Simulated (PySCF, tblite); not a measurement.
# C₂H₄F₂O: protonation, NMR shifts, part 2 of 3

tblite 0.8.0 and PySCF 2.14.0. Atoms count from 0.

## (10) Harmonic vibrations (C2H5F2O+): PBE0-D3(BJ)/def2-SVP

Job settings and geometry (Å):

```
{"job": {"xc": "PBE0", "basis": "def2-SVP", "d3": "d3bj", "grid": 2, "kind": "hessian"}, "charge": 1, "multiplicity": 1}
O      1.285222    -0.515439    -0.708385
C     -0.150059    -0.724104    -0.383479
C     -0.487099     0.286769     0.691208
F      0.292358     0.023652     1.754116
F     -0.129456     1.495644     0.204778
H      1.452892     0.419075    -0.967733
H     -0.688203    -0.565623    -1.326225
H     -0.232431    -1.768074    -0.056474
H     -1.551582     0.286377     0.976559
H      1.870622    -0.729313     0.050680
```

What it wrote:

```text
coarse grid: 8536 points
cycle   1  E = -353.0399341731  dE =  9.505e-01  |g| = 7.297e-01  |ddm| = 2.950e+00
cycle   2  E = -352.9692424261  dE =  7.069e-02  |g| = 1.004e+00  |ddm| = 1.218e+00
cycle   3  E = -353.1357668561  dE = -1.665e-01  |g| = 6.142e-02  |ddm| = 6.989e-01
cycle   4  E = -353.1364113979  dE = -6.445e-04  |g| = 1.364e-02  |ddm| = 6.239e-02
cycle   5  E = -353.1364444916  dE = -3.309e-05  |g| = 3.876e-03  |ddm| = 1.571e-02
cycle   6  E = -353.1364478126  dE = -3.321e-06  |g| = 5.193e-04  |ddm| = 3.791e-03
final grid: 83696 points
cycle   7  E = -353.1878830962  dE = -2.861e-05  |g| = 7.773e-03  |ddm| = 1.866e-02
cycle   8  E = -353.1878742616  dE =  8.835e-06  |g| = 1.059e-02  |ddm| = 1.219e-02
cycle   9  E = -353.1878953589  dE = -2.110e-05  |g| = 6.469e-04  |ddm| = 6.695e-03
cycle  10  E = -353.1878954426  dE = -8.371e-08  |g| = 1.331e-04  |ddm| = 6.399e-04
cycle  11  E = -353.1878954460  dE = -3.407e-09  |g| = 2.435e-05  |ddm| = 1.137e-04
cycle  12  E = -353.1878954461  dE = -1.148e-10  |g| = 1.040e-05  |ddm| = 2.701e-05
cycle  13  E = -353.1878954461  dE = -1.864e-11  |g| = 1.810e-06  |ddm| = 8.509e-06
converged SCF energy = -353.1878954461

mode    cm-1
  1      78.3
  2     240.8
  3     267.6
  4     411.0
  5     523.6
  6     726.7
  7     822.1
  8     884.7
  9     898.5
 10     979.5
 11    1056.7
 12    1171.8
 13    1191.7
 14    1331.8
 15    1370.6
 16    1396.2
 17    1418.3
 18    1453.0
 19    1667.5
 20    3148.4
 21    3153.4
 22    3240.0
 23    3604.3
 24    3676.4
ZPE 207.629  H(298)-E 224.575  G(298)-E 132.221 kJ/mol  S 309.76 J/(mol K)
```

Wall time 2.3 min (1 thread of Arm Neoverse V1, shared host); peak memory 1.4 GiB.

Zero-point energy 207.63 kJ/mol (xTB gave 190.70).

## (11) Single point (C₂H₅F₂O+): wB97X-D3(BJ)/def2-TZVP

Geometry: PBE0-D3(BJ)/def2-SVP.

Settings changed since step 10:

```diff
@@ -1,2 +1,2 @@
-{"job": {"xc": "PBE0", "basis": "def2-SVP", "d3": "d3bj", "grid": 2, "kind": "hessian"}, "charge": 1, "multiplicity": 1}
+{"job": {"kind": "sp", "xc": "wB97X", "basis": "def2-TZVP", "d3": "d3bj", "grid": 2}, "charge": 1, "multiplicity": 1}
 O      1.285222    -0.515439    -0.708385
```

What it wrote:

```text
coarse grid: 8536 points
cycle   1  E = -353.8865263100  dE =  1.131e+00  |g| = 8.547e-01  |ddm| = 2.119e+00
cycle   2  E = -353.9106106833  dE = -2.408e-02  |g| = 9.013e-01  |ddm| = 9.345e-01
cycle   3  E = -354.0275845206  dE = -1.170e-01  |g| = 7.361e-02  |ddm| = 3.732e-01
cycle   4  E = -354.0284188246  dE = -8.343e-04  |g| = 2.448e-02  |ddm| = 6.127e-02
cycle   5  E = -354.0285385608  dE = -1.197e-04  |g| = 3.828e-03  |ddm| = 2.534e-02
cycle   6  E = -354.0285430209  dE = -4.460e-06  |g| = 7.578e-04  |ddm| = 6.375e-03
final grid: 83696 points
cycle   7  E = -354.0306419725  dE = -7.135e-05  |g| = 6.393e-03  |ddm| = 2.175e-02
cycle   8  E = -354.0306428710  dE = -8.985e-07  |g| = 5.788e-03  |ddm| = 5.259e-03
cycle   9  E = -354.0306471099  dE = -4.239e-06  |g| = 5.505e-04  |ddm| = 2.331e-03
cycle  10  E = -354.0306471590  dE = -4.912e-08  |g| = 1.748e-04  |ddm| = 3.788e-04
cycle  11  E = -354.0306471662  dE = -7.170e-09  |g| = 3.506e-05  |ddm| = 1.322e-04
converged SCF energy = -354.0306471662
```

Run time: 8 s. Hardware: 1 thread of Arm Neoverse V1, shared host; peak memory 0.62 GiB.

## (12) Single point (C₂H₄F₂O): wB97X-D3(BJ)/def2-TZVP in dimethylsulfoxide

Geometry: PBE0-D3(BJ)/def2-SVP.

Job settings and geometry (Å):

```
{"job": {"kind": "sp", "xc": "wB97X", "basis": "def2-TZVP", "d3": "d3bj", "grid": 2, "solvent": "dimethylsulfoxide"}, "charge": 0, "multiplicity": 1}
O      1.323013    -0.915881     0.034032
C      0.065916    -0.551111    -0.440823
C     -0.558326     0.518073     0.425698
F      0.256712     1.607016     0.422465
F     -1.752448     0.886381    -0.079463
H      1.879431    -0.128518     0.013738
H      0.079589    -0.163928    -1.479058
H     -0.579741    -1.441952    -0.425474
H     -0.689898     0.199952     1.474666
```

What it wrote:

```text
final grid: 78320 points
cycle   1  E = -353.7479598364  dE = -6.876e-04  |g| = 1.765e-02  |ddm| = 1.292e-01
cycle   2  E = -353.7480086575  dE = -4.882e-05  |g| = 1.593e-02  |ddm| = 3.177e-02
cycle   3  E = -353.7480472122  dE = -3.855e-05  |g| = 2.474e-03  |ddm| = 9.005e-03
cycle   4  E = -353.7480503165  dE = -3.104e-06  |g| = 5.361e-04  |ddm| = 7.852e-03
cycle   5  E = -353.7480504895  dE = -1.730e-07  |g| = 1.298e-04  |ddm| = 1.887e-03
cycle   6  E = -353.7480504958  dE = -6.274e-09  |g| = 6.320e-05  |ddm| = 2.618e-04
converged SCF energy = -353.7480504958
```

It took 5.2 s on 1 thread of Arm Neoverse V1, shared host; peak memory 0.64 GiB.

## (13) Single point (C₂H₅F₂O+): wB97X-D3(BJ)/def2-TZVP in dimethylsulfoxide

Geometry: PBE0-D3(BJ)/def2-SVP.

Job settings and geometry (Å):

```
{"job": {"kind": "sp", "xc": "wB97X", "basis": "def2-TZVP", "d3": "d3bj", "grid": 2, "solvent": "dimethylsulfoxide"}, "charge": 1, "multiplicity": 1}
O      1.285222    -0.515439    -0.708385
C     -0.150059    -0.724104    -0.383479
C     -0.487099     0.286769     0.691208
F      0.292358     0.023652     1.754116
F     -0.129456     1.495644     0.204778
H      1.452892     0.419075    -0.967733
H     -0.688203    -0.565623    -1.326225
H     -0.232431    -1.768074    -0.056474
H     -1.551582     0.286377     0.976559
H      1.870622    -0.729313     0.050680
```

What it wrote:

```text
final grid: 83696 points
cycle   1  E = -354.1479404597  dE = -1.814e-03  |g| = 2.557e-02  |ddm| = 2.134e-01
cycle   2  E = -354.1480576847  dE = -1.172e-04  |g| = 2.075e-02  |ddm| = 4.276e-02
cycle   3  E = -354.1481183394  dE = -6.065e-05  |g| = 4.229e-03  |ddm| = 1.100e-02
cycle   4  E = -354.1481237065  dE = -5.367e-06  |g| = 1.024e-03  |ddm| = 7.856e-03
cycle   5  E = -354.1481241196  dE = -4.131e-07  |g| = 2.636e-04  |ddm| = 2.564e-03
cycle   6  E = -354.1481241369  dE = -1.733e-08  |g| = 6.395e-05  |ddm| = 3.759e-04
cycle   7  E = -354.1481241383  dE = -1.391e-09  |g| = 3.268e-05  |ddm| = 1.986e-04
converged SCF energy = -354.1481241383
```

Run time: 7.5 s. Hardware: 1 thread of Arm Neoverse V1, shared host; peak memory 0.69 GiB.

## (14) Single point (C2H4F2O): wB97X-D3(BJ)/def2-TZVP in ethanol

Geometry: PBE0-D3(BJ)/def2-SVP.

Job settings and geometry (Å):

```
{"job": {"kind": "sp", "xc": "wB97X", "basis": "def2-TZVP", "d3": "d3bj", "grid": 2, "solvent": "ethanol"}, "charge": 0, "multiplicity": 1}
O      1.323013    -0.915881     0.034032
C      0.065916    -0.551111    -0.440823
C     -0.558326     0.518073     0.425698
F      0.256712     1.607016     0.422465
F     -1.752448     0.886381    -0.079463
H      1.879431    -0.128518     0.013738
H      0.079589    -0.163928    -1.479058
H     -0.579741    -1.441952    -0.425474
H     -0.689898     0.199952     1.474666
```

What it wrote:

```text
final grid: 78320 points
cycle   1  E = -353.7476960396  dE = -6.479e-04  |g| = 1.716e-02  |ddm| = 1.255e-01
cycle   2  E = -353.7477414797  dE = -4.544e-05  |g| = 1.553e-02  |ddm| = 3.056e-02
cycle   3  E = -353.7477780346  dE = -3.655e-05  |g| = 2.383e-03  |ddm| = 8.736e-03
cycle   4  E = -353.7477809056  dE = -2.871e-06  |g| = 5.202e-04  |ddm| = 7.513e-03
cycle   5  E = -353.7477810684  dE = -1.629e-07  |g| = 1.255e-04  |ddm| = 1.828e-03
cycle   6  E = -353.7477810743  dE = -5.881e-09  |g| = 6.140e-05  |ddm| = 2.535e-04
converged SCF energy = -353.7477810743
```

Wall time 5 s (1 thread of Arm Neoverse V1, shared host); peak memory 0.64 GiB.

## (15) Single point (C₂H₅F₂O+): wB97X-D3(BJ)/def2-TZVP in ethanol

Geometry: PBE0-D3(BJ)/def2-SVP.

Job settings and geometry (Å):

```
{"job": {"kind": "sp", "xc": "wB97X", "basis": "def2-TZVP", "d3": "d3bj", "grid": 2, "solvent": "ethanol"}, "charge": 1, "multiplicity": 1}
O      1.285222    -0.515439    -0.708385
C     -0.150059    -0.724104    -0.383479
C     -0.487099     0.286769     0.691208
F      0.292358     0.023652     1.754116
F     -0.129456     1.495644     0.204778
H      1.452892     0.419075    -0.967733
H     -0.688203    -0.565623    -1.326225
H     -0.232431    -1.768074    -0.056474
H     -1.551582     0.286377     0.976559
H      1.870622    -0.729313     0.050680
```

What it wrote:

```text
final grid: 83696 points
cycle   1  E = -354.1455245178  dE = -1.718e-03  |g| = 2.494e-02  |ddm| = 2.079e-01
cycle   2  E = -354.1456341547  dE = -1.096e-04  |g| = 2.029e-02  |ddm| = 4.127e-02
cycle   3  E = -354.1456920363  dE = -5.788e-05  |g| = 4.090e-03  |ddm| = 1.069e-02
cycle   4  E = -354.1456970141  dE = -4.978e-06  |g| = 9.923e-04  |ddm| = 7.523e-03
cycle   5  E = -354.1456974017  dE = -3.876e-07  |g| = 2.568e-04  |ddm| = 2.479e-03
cycle   6  E = -354.1456974181  dE = -1.639e-08  |g| = 6.234e-05  |ddm| = 3.625e-04
cycle   7  E = -354.1456974194  dE = -1.315e-09  |g| = 3.190e-05  |ddm| = 1.908e-04
converged SCF energy = -354.1456974194
```

Wall time 7.4 s (1 thread of Arm Neoverse V1, shared host); peak memory 0.69 GiB.

## (16) Protonation: wB97X-D3(BJ)/def2-TZVP

This step combines the energies above: geometries from PBE0-D3(BJ)/def2-SVP, zero-point and thermal terms from PBE0-D3(BJ)/def2-SVP.

Job settings and geometry (Å):

```
{"job": {"kind": "pa", "geom": {"xc": "PBE0", "basis": "def2-SVP", "d3": "d3bj", "grid": 1}, "hess": 1, "level": {"xc": "wB97X", "basis": "def2-TZVP", "d3": "d3bj", "solvents": ["dimethylsulfoxide", "ethanol"]}}, "charge": 0, "multiplicity": 1}
O      1.323013    -0.915881     0.034032
C      0.065916    -0.551111    -0.440823
C     -0.558326     0.518073     0.425698
F      0.256712     1.607016     0.422465
F     -1.752448     0.886381    -0.079463
H      1.879431    -0.128518     0.013738
H      0.079589    -0.163928    -1.479058
H     -0.579741    -1.441952    -0.425474
H     -0.689898     0.199952     1.474666
```

Output (the driver's rows laid out field by field):

```text
protonation site by site, wB97X-D3(BJ)/def2-TZVP // PBE0-D3(BJ)/def2-SVP

row 1
  formula                 C2H5F2O
  charge                  1
  multiplicity            1
  smiles                  [OH2+]CC(F)F
  kept                    yes
  pieces                  1
  point_group             C1
  atom                    0
  element                 O
  electronic              765.24
  enthalpy                738.06
  free_energy             707.31
  solution                dimethylsulfoxide 992.46, ethanol 986.8
  share_gas               1.0
  share_solution          dimethylsulfoxide 1.0, ethanol 1.0
```

It took 5.8 min on 1 thread of Arm Neoverse V1, shared host; peak memory 0.69 GiB.

Energy given off on adding a proton (kJ/mol, gas phase, 298 K for the thermal columns):

| site | product | electronic | enthalpy | free energy |
| --- | --- | --- | --- | --- |
| O0 | [OH2+]CC(F)F | 765.2 | 738.1 | 707.3 |

Free energies in a continuum (kJ/mol, same sign; the bare proton is left unsolvated, so these are no solution acidities or basicities): dimethylsulfoxide: O0 992.5; ethanol: O0 986.8.

## (17) NMR shifts: GIAO PBE0/pcSseg-1

Job settings and geometry (Å):

```
{"job": {"kind": "nmr", "xc": "PBE0", "basis": "pcSseg-1", "pop": false}, "charge": 0, "multiplicity": 1}
O      1.323013    -0.915881     0.034032
C      0.065916    -0.551111    -0.440823
C     -0.558326     0.518073     0.425698
F      0.256712     1.607016     0.422465
F     -1.752448     0.886381    -0.079463
H      1.879431    -0.128518     0.013738
H      0.079589    -0.163928    -1.479058
H     -0.579741    -1.441952    -0.425474
H     -0.689898     0.199952     1.474666
```

Level: GIAO PBE0/pcSseg-1 NMR shielding, non-relativistic, gas phase.

What it wrote:

```text
coarse grid: 7912 points
cycle   1  E = -352.9620206304  dE =  6.470e-01  |g| = 8.355e-01  |ddm| = 2.428e+00
cycle   2  E = -352.8438822495  dE =  1.181e-01  |g| = 1.205e+00  |ddm| = 1.091e+00
cycle   3  E = -353.0765694583  dE = -2.327e-01  |g| = 5.197e-02  |ddm| = 6.857e-01
cycle   4  E = -353.0770022588  dE = -4.328e-04  |g| = 2.372e-02  |ddm| = 4.604e-02
cycle   5  E = -353.0771144809  dE = -1.122e-04  |g| = 6.355e-03  |ddm| = 1.805e-02
cycle   6  E = -353.0771205480  dE = -6.067e-06  |g| = 1.984e-03  |ddm| = 3.852e-03
final grid: 78320 points
cycle   7  E = -353.1296943699  dE = -2.898e-05  |g| = 8.457e-03  |ddm| = 1.564e-02
cycle   8  E = -353.1296816893  dE =  1.268e-05  |g| = 1.223e-02  |ddm| = 1.092e-02
cycle   9  E = -353.1297068115  dE = -2.512e-05  |g| = 4.720e-04  |ddm| = 6.451e-03
cycle  10  E = -353.1297068494  dE = -3.786e-08  |g| = 1.918e-04  |ddm| = 4.704e-04
cycle  11  E = -353.1297068566  dE = -7.239e-09  |g| = 4.794e-05  |ddm| = 1.447e-04
cycle  12  E = -353.1297068569  dE = -2.957e-10  |g| = 1.666e-05  |ddm| = 3.314e-05
converged SCF energy = -353.1297068569

GIAO shielding tensors (ppm)
atom      isotropic    diamagn.    paramagn.     s11        s22        s33       span
  0 O      321.437     387.590     -66.153    287.856    310.863    365.591     77.735
  1 C      119.000     245.501    -126.501     96.054    109.876    151.070     55.016
  2 C       65.562     241.025    -175.463     49.647     69.433     77.607     27.960
  3 F      323.594     473.840    -150.246    234.509    350.363    385.911    151.401
  4 F      323.322     471.500    -148.177    229.212    339.319    401.436    172.224
  5 H       30.733      31.660      -0.927     21.076     28.778     42.345     21.268
  6 H       27.651      28.897      -1.246     23.804     27.341     31.808      8.005
  7 H       27.695      28.387      -0.692     23.840     27.637     31.607      7.767
  8 H       25.593      27.921      -2.328     23.061     24.629     29.089      6.028
```

Run time: 4.7 s. Hardware: 1 thread of Arm Neoverse V1, shared host.

Shifts follow as δ = σ(reference) − σ, with reference shieldings (ppm) from runs at the same level and on the same kind of geometry: ¹H TMS 31.27, ¹³C TMS 184.4, ¹⁹F CFCl3 177.2, ¹⁷O H2O 334.6. The references are single molecules in the gas phase, so shifts against H2O, NH3, PH3, H3PO4 or CFCl3 are not on the usual liquid scales and can be off by tens of ppm. Atoms listed in one row are averaged.

| atoms | environment | σ (ppm) | δ (ppm) | δ scaled to CDCl3 |
| --- | --- | --- | --- | --- |
| C2 | sp3 CH bonded to 2 F | 65.6 | 118.8 | 114.9 |
| C1 | sp3 CH2 bonded to O | 119.0 | 65.4 | 63.0 |
| H8 | hydrogen on an sp3 CH bonded to 2 F | 25.59 | 5.67 | 5.59 |
| H6, H7 | hydrogen on an sp3 CH2 bonded to O | 27.67 | 3.59 | 3.62 |
| H5 | hydrogen on an alcohol oxygen | 30.73 | 0.53 | – |
| O0 | alcohol oxygen | 321.4 | 13.1 | – |
| F3, F4 | fluorine of a CF2 group | 323.5 | -146.2 | – |

The scaled column applies a straight-line fit of computed shieldings to shifts measured in CDCl3, and one for carbons that bear F (root-mean-square error 0.21 ppm for H, 2.0 ppm for C).

(Continued in part 3 of 3.)
